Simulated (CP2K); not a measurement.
# C2H5Al (SMILES C=[CH][AlH2]): levels of theory compared

Aim: a comparison of 3 runs (BLYP-D3(BJ)/DZVP-MOLOPT-SR-GTH, PBE/DZVP-MOLOPT-SR-GTH, PBE/TZV2P-MOLOPT-PBE-GTH) of C2H5Al. 

The calculation is run with CP2K 2026.2.

**1. Starting point**

C2H5Al has 8 atoms, charge 0, and is taken as a singlet. As SMILES, `C=[CH][AlH2]`. The shape is that of a PBE0-D4/def2-TZVP optimisation.

Bond lengths: C1–C2 1.337 Å, C2–Al3 1.938 Å, C1–H4 1.089 Å, C1–H5 1.089 Å, C2–H6 1.090 Å, Al3–H7 1.588 Å, Al3–H8 1.588 Å. Angles: C1–C2–Al3 119.6°, C1–C2–H6 116.7°, Al3–C2–H6 123.7°, C2–C1–H4 121.7°, C2–C1–H5 123.0°, C2–Al3–H7 122.1°, C2–Al3–H8 116.8°, H4–C1–H5 115.3°, H7–Al3–H8 121.2°.

**2. A single-point energy at BLYP-D3(BJ)/DZVP-MOLOPT-SR-GTH (core potential) (run 1)**

Input file run.inp:

```
&GLOBAL
 PROJECT run
 RUN_TYPE ENERGY
 PRINT_LEVEL MEDIUM
&END GLOBAL

&FORCE_EVAL
 METHOD QUICKSTEP
 &DFT
  BASIS_SET_FILE_NAME BASIS_MOLOPT
  POTENTIAL_FILE_NAME GTH_POTENTIALS
  CHARGE 0
  MULTIPLICITY 1
  &QS
   METHOD GPW
   EPS_DEFAULT 1.0E-10
  &END QS
  # real-space grids
  &MGRID
   CUTOFF 400
   REL_CUTOFF 50
   NGRIDS 4
  &END MGRID
  &POISSON
   PERIODIC NONE
   POISSON_SOLVER WAVELET
  &END POISSON
  # SCF settings
  &SCF
   SCF_GUESS ATOMIC
   EPS_SCF 1.0E-06
   MAX_SCF 150
   ADDED_MOS 10
   &DIAGONALIZATION
    ALGORITHM STANDARD
   &END DIAGONALIZATION
   &MIXING
    METHOD BROYDEN_MIXING
    ALPHA 0.3
    NBUFFER 8
   &END MIXING
  &END SCF
  # functional
  &XC
   &XC_FUNCTIONAL BLYP
   &END XC_FUNCTIONAL
   &VDW_POTENTIAL
    POTENTIAL_TYPE PAIR_POTENTIAL
    &PAIR_POTENTIAL
     TYPE DFTD3(BJ)
     PARAMETER_FILE_NAME dftd3.dat
     REFERENCE_FUNCTIONAL BLYP
     R_CUTOFF 15
    &END PAIR_POTENTIAL
   &END VDW_POTENTIAL
  &END XC
  # extra output
  &PRINT
   &MOMENTS
    PERIODIC F
    REFERENCE COM
    MAX_MOMENT 1
   &END MOMENTS
   &MO ON
    ENERGIES T
    OCCUPATION_NUMBERS T
    NDIGITS 6
    &EACH
     QS_SCF 0
    &END EACH
    ADD_LAST NUMERIC
   &END MO
   &HIRSHFELD OFF
   &END HIRSHFELD
  &END PRINT
 &END DFT
 # structure
 &SUBSYS
  # box in angstrom
  &CELL
   ABC [angstrom] 14.1 14.1 14.1
   PERIODIC NONE
  &END CELL
  &COORD
   C     -1.029900     0.829200    -0.357000
   C      0.199000     0.651000     0.138100
   Al     0.930800    -1.139300     0.262000
   H     -1.636900    -0.008600    -0.695500
   H     -1.495000     1.809300    -0.451900
   H      0.735600     1.546100     0.452700
   H      2.384000    -1.417900     0.837700
   H      0.004400    -2.327000    -0.241900
  &END COORD
  &TOPOLOGY
   &CENTER_COORDINATES
   &END CENTER_COORDINATES
  &END TOPOLOGY
  &KIND C
   BASIS_SET DZVP-MOLOPT-SR-GTH-q4
   POTENTIAL GTH-BLYP-q4
  &END KIND
  &KIND Al
   BASIS_SET DZVP-MOLOPT-SR-GTH-q3
   POTENTIAL GTH-BLYP-q3
  &END KIND
  &KIND H
   BASIS_SET DZVP-MOLOPT-SR-GTH-q1
   POTENTIAL GTH-BLYP-q1
  &END KIND
 &END SUBSYS
&END FORCE_EVAL
```

Started as:

```
$ OMP_NUM_THREADS=1 cp2k.psmp -i run.inp -o run.out
```

The log of the run:

```text
CP2K| version string:                                       CP2K version 2026.2
[...]
 GLOBAL| Method name                                                        CP2K
[...]
 GLOBAL| Run type                                                         ENERGY
[...]
 DFT| Spin restricted Kohn-Sham (RKS) calculation                            RKS
 DFT| Multiplicity                                                             1
[...]
 DFT| Charge                                                                   0
[...]
 FUNCTIONAL| BECKE88:
 FUNCTIONAL| LYP:
[...]
 QS| Method:                                                                 GPW
[...]
 QS| Density cutoff [a.u.]:                                                200.0
[...]
 QS| Relative density cutoff [a.u.]:                                        25.0
[...]
                             - Atoms:                                          8
[...]
                             - Spherical basis functions:                     64
[...]
 Number of electrons:                                                         16
[...]
     1 NoMix/Diag. 0.30E+00    4.8     0.96733821       -15.3987626047 -1.54E+01
[...]
    21 Broy./Diag. 0.30E+00    4.8     0.00000093       -16.2757263380  2.11E-07
  *** SCF run converged in    21 steps ***
[...]
  Overlap energy of the core charge distribution:               0.00000173962839
  Self energy of the core charge distribution:                -39.39624374529922
  Core Hamiltonian energy:                                     12.01350234156390
  Hartree energy:                                              17.04388820082290
  Exchange-correlation energy:                                 -5.92670778309389
  Dispersion energy:                                           -0.01016709158262
  Total energy:                                               -16.27572633796055
[...]
                     Mulliken Population Analysis
 #  Atom  Element  Kind  Atomic population                           Net charge
       1     C        1          4.087873                             -0.087873
       2     C        1          4.145618                             -0.145618
       3     Al       2          2.994215                              0.005785
       4     H        3          0.959887                              0.040113
       5     H        3          0.954405                              0.045595
       6     H        3          0.955247                              0.044753
       7     H        3          0.950986                              0.049014
       8     H        3          0.951769                              0.048231
 # Total charge                             16.000000                 -0.000000
[...]
  Dipole moment [Debye]
    X= -0.3455205E+00 Y=  0.6123305E+00 Z= -0.8290818E-01  Total=      0.7079596
 ENERGY| Total FORCE_EVAL ( QS ) energy [hartree]            -16.275726337960549
[...]
```

Run time: 1.7 min. Hardware: 1 thread of Arm Neoverse V2, shared host; peak memory 3.8 GiB.

**3. A single-point energy at PBE/DZVP-MOLOPT-SR-GTH (core potential) (run 2)**

Input file run.inp:

```
&GLOBAL
  PROJECT_NAME run
  RUN_TYPE ENERGY
  PRINT_LEVEL MEDIUM
&END GLOBAL

&FORCE_EVAL
  METHOD QUICKSTEP
  &DFT
    BASIS_SET_FILE_NAME BASIS_MOLOPT
    POTENTIAL_FILE_NAME GTH_POTENTIALS
    &QS
      METHOD GPW
      EPS_DEFAULT 1.0E-10
    &END QS
    &MGRID
      CUTOFF 400
      REL_CUTOFF 50
      NGRIDS 4
    &END MGRID
    # no periodic images
    &POISSON
      PERIODIC NONE
      POISSON_SOLVER WAVELET
    &END POISSON
    &SCF
      SCF_GUESS ATOMIC
      EPS_SCF 1.0E-06
      MAX_SCF 100
      ADDED_MOS 3
      &DIAGONALIZATION
        ALGORITHM STANDARD
      &END DIAGONALIZATION
      &MIXING
        METHOD BROYDEN_MIXING
        ALPHA 0.3
        NBUFFER 8
      &END MIXING
    &END SCF
    &XC
      &XC_FUNCTIONAL PBE
      &END XC_FUNCTIONAL
    &END XC
    &PRINT
      &MOMENTS
        PERIODIC F
        REFERENCE COM
        MAX_MOMENT 1
      &END MOMENTS
      &MO ON
        ENERGIES T
        OCCUPATION_NUMBERS T
        NDIGITS 6
        &EACH
          QS_SCF 0
        &END EACH
        ADD_LAST NUMERIC
      &END MO
      &HIRSHFELD OFF
      &END HIRSHFELD
    &END PRINT
  &END DFT
  # structure
  &SUBSYS
    &CELL
      ABC 14.1 14.1 14.1
      PERIODIC NONE
    &END CELL
    &COORD
      C      5.646550     8.138050     6.621900
      C      6.875450     7.959850     7.117000
      Al     7.607250     6.169550     7.240900
      H      5.039550     7.300250     6.283400
      H      5.181450     9.118150     6.527000
      H      7.412050     8.854950     7.431600
      H      9.060450     5.890950     7.816600
      H      6.680850     4.981850     6.737000
    &END COORD
    &KIND C
      BASIS_SET DZVP-MOLOPT-SR-GTH-q4
      POTENTIAL GTH-PBE-q4
    &END KIND
    &KIND Al
      BASIS_SET DZVP-MOLOPT-SR-GTH-q3
      POTENTIAL GTH-PBE-q3
    &END KIND
    &KIND H
      BASIS_SET DZVP-MOLOPT-SR-GTH-q1
      POTENTIAL GTH-PBE-q1
    &END KIND
  &END SUBSYS
&END FORCE_EVAL
```

Started as:

```
$ OMP_NUM_THREADS=1 cp2k.psmp -i run.inp > run.out 2>&1
```

The log of the run (excerpt; [...] marks lines left out):

```text
CP2K| version string:                                       CP2K version 2026.2
[...]
 GLOBAL| Method name                                                        CP2K
[...]
 GLOBAL| Run type                                                         ENERGY
[...]
 DFT| Spin restricted Kohn-Sham (RKS) calculation                            RKS
 DFT| Multiplicity                                                             1
[...]
 DFT| Charge                                                                   0
[...]
 FUNCTIONAL| PBE:
 QS| Method:                                                                 GPW
[...]
 QS| Density cutoff [a.u.]:                                                200.0
[...]
 QS| Relative density cutoff [a.u.]:                                        25.0
[...]
                             - Atoms:                                          8
[...]
                             - Spherical basis functions:                     64
[...]
 Number of electrons:                                                         16
[...]
     1 NoMix/Diag. 0.30E+00    5.1     0.94358207       -15.4450479040 -1.54E+01
[...]
    20 Broy./Diag. 0.30E+00    5.3     0.00000034       -16.3154964856 -2.49E-06
  *** SCF run converged in    20 steps ***
[...]
  Overlap energy of the core charge distribution:               0.00000179164033
  Self energy of the core charge distribution:                -39.36428148335494
  Core Hamiltonian energy:                                     11.94172072275651
  Hartree energy:                                              17.07924939819305
  Exchange-correlation energy:                                 -5.97218691482437
  Total energy:                                               -16.31549648558942
[...]
                     Mulliken Population Analysis
 #  Atom  Element  Kind  Atomic population                           Net charge
       1     C        1          4.109483                             -0.109483
       2     C        1          4.162243                             -0.162243
       3     Al       2          3.039984                             -0.039984
       4     H        3          0.946453                              0.053547
[...]
  Dipole moment [Debye]
    X= -0.3515576E+00 Y=  0.6079431E+00 Z= -0.8589798E-01  Total=      0.7075070
 ENERGY| Total FORCE_EVAL ( QS ) energy [hartree]            -16.315496485589417
[...]
```

Wall time 1.8 min (1 thread of Arm Neoverse V2, shared host); peak memory 3.7 GiB.

**4. A single-point energy at PBE/TZV2P-MOLOPT-PBE-GTH (core potential) (run 3)**

Input file job.inp:

```
&GLOBAL
    PROJECT_NAME job
    RUN_TYPE ENERGY
    PRINT_LEVEL MEDIUM
&END GLOBAL

&FORCE_EVAL
    METHOD QUICKSTEP
    &DFT
        BASIS_SET_FILE_NAME BASIS_MOLOPT_UZH
        POTENTIAL_FILE_NAME POTENTIAL_UZH
        &QS
            METHOD GPW
            EPS_DEFAULT 1.0E-10
        &END QS
        ! plane-wave cutoff in Ry
        &MGRID
            CUTOFF 400
            REL_CUTOFF 50
            NGRIDS 4
        &END MGRID
        &POISSON
            PERIODIC NONE
            POISSON_SOLVER WAVELET
        &END POISSON
        ! self-consistent field
        &SCF
            SCF_GUESS ATOMIC
            EPS_SCF 1.0E-06
            MAX_SCF 150
            ADDED_MOS 5
            &DIAGONALIZATION
                ALGORITHM STANDARD
            &END DIAGONALIZATION
            &MIXING
                METHOD BROYDEN_MIXING
                ALPHA 0.3
                NBUFFER 8
            &END MIXING
        &END SCF
        &XC
            &XC_FUNCTIONAL PBE
            &END XC_FUNCTIONAL
        &END XC
        &PRINT
            &MOMENTS
                PERIODIC F
                REFERENCE COM
                MAX_MOMENT 1
            &END MOMENTS
            &MO ON
                ENERGIES T
                OCCUPATION_NUMBERS T
                NDIGITS 6
                &EACH
                    QS_SCF 0
                &END EACH
                ADD_LAST NUMERIC
            &END MO
            &HIRSHFELD OFF
            &END HIRSHFELD
        &END PRINT
    &END DFT
    &SUBSYS
        &CELL
            ABC 14.1 14.1 14.1
            PERIODIC NONE
        &END CELL
        &COORD
            UNIT bohr
            C     -1.9462289     1.5669609    -0.6746322
            C      0.3760555     1.2302117     0.2609712
            Al     1.7589571    -2.1529650     0.4951082
            H     -3.0932927    -0.0162516    -1.3143045
            H     -2.8251406     3.4190815    -0.8539672
            H      1.3900825     2.9217056     0.8554790
            H      4.5051071    -2.6794427     1.5830236
            H      0.0083148    -4.3973927    -0.4571247
        &END COORD
        &TOPOLOGY
            &CENTER_COORDINATES
            &END CENTER_COORDINATES
        &END TOPOLOGY
        &KIND C
            BASIS_SET TZV2P-MOLOPT-PBE-GTH-q4
            POTENTIAL GTH-PBE-q4
        &END KIND
        &KIND Al
            BASIS_SET TZV2P-MOLOPT-PBE-GTH-q3
            POTENTIAL GTH-PBE-q3
        &END KIND
        &KIND H
            BASIS_SET TZV2P-MOLOPT-PBE-GTH-q1
            POTENTIAL GTH-PBE-q1
        &END KIND
    &END SUBSYS
&END FORCE_EVAL
```

Started as:

```
$ OMP_NUM_THREADS=1 cp2k.psmp -i job.inp -o job.out
```

The log of the run (excerpt; [...] marks lines left out):

```text
CP2K| version string:                                       CP2K version 2026.2
[...]
 GLOBAL| Method name                                                        CP2K
[...]
 GLOBAL| Run type                                                         ENERGY
[...]
 DFT| Spin restricted Kohn-Sham (RKS) calculation                            RKS
 DFT| Multiplicity                                                             1
[...]
 DFT| Charge                                                                   0
[...]
 FUNCTIONAL| PBE:
 QS| Method:                                                                 GPW
[...]
 QS| Density cutoff [a.u.]:                                                200.0
[...]
 QS| Relative density cutoff [a.u.]:                                        25.0
[...]
                             - Atoms:                                          8
[...]
                             - Spherical basis functions:                    157
[...]
 Number of electrons:                                                         16
[...]
     1 NoMix/Diag. 0.30E+00    5.3     1.49531362       -15.7978331623 -1.58E+01
[...]
    23 Broy./Diag. 0.30E+00    5.4     0.00000094       -16.3251115598  3.98E-07
  *** SCF run converged in    23 steps ***
[...]
  Overlap energy of the core charge distribution:               0.00000182379818
  Self energy of the core charge distribution:                -39.33672297049671
  Core Hamiltonian energy:                                     11.88057728738012
  Hartree energy:                                              17.09146440986061
  Exchange-correlation energy:                                 -5.96043211029993
  Total energy:                                               -16.32511155975773
[...]
                     Mulliken Population Analysis
 #  Atom  Element  Kind  Atomic population                           Net charge
       1     C        1          4.008563                             -0.008563
       2     C        1          4.029904                             -0.029904
       3     Al       2          2.591403                              0.408597
       4     H        3          1.032339                             -0.032339
[...]
  Dipole moment [Debye]
    X= -0.4386454E+00 Y=  0.8217717E+00 Z= -0.1007021E+00  Total=      0.9369415
 ENERGY| Total FORCE_EVAL ( QS ) energy [hartree]            -16.325111559757730
[...]
```

Wall time 2.1 min (1 thread of Arm Neoverse V2, shared host); peak memory 3.7 GiB.

**5. The series**

```csv
run,level,core potential,iteration cap,energy (Eh),dipole moment (D),HOMO energy (eV),LUMO energy (eV),wall time
1,BLYP-D3(BJ)/DZVP-MOLOPT-SR-GTH (core potential),GTH-BLYP,150,-16.275726,0.71,-6.55,-2.07,1.7 min
2,PBE/DZVP-MOLOPT-SR-GTH (core potential),GTH-PBE,100,-16.315496,0.71,-6.65,-2.30,1.8 min
3,PBE/TZV2P-MOLOPT-PBE-GTH (core potential),GTH-PBE,150,-16.325112,0.94,-6.78,-2.45,2.1 min
```

**6. What came out**

| quantity | value |
| --- | --- |
| run 3: total energy | -16.32511 Eh |
| run 3: dipole moment | 0.94 D |
| run 3: HOMO energy | -6.78 eV |
| run 3: LUMO energy | -2.45 eV |
| run 3: HOMO–LUMO gap | 4.33 eV |

The dipole moment (its size) runs from 0.71 D (PBE/DZVP-MOLOPT-SR-GTH) to 0.94 D (PBE/TZV2P-MOLOPT-PBE-GTH). The HOMO–LUMO gap runs from 4.33 eV (PBE/TZV2P-MOLOPT-PBE-GTH) to 4.48 eV (BLYP-D3(BJ)/DZVP-MOLOPT-SR-GTH). The two ends differ in method and basis. Totals of different functionals can't be ranked against each other. All runs together took 5.7 min, the longest 2.1 min.
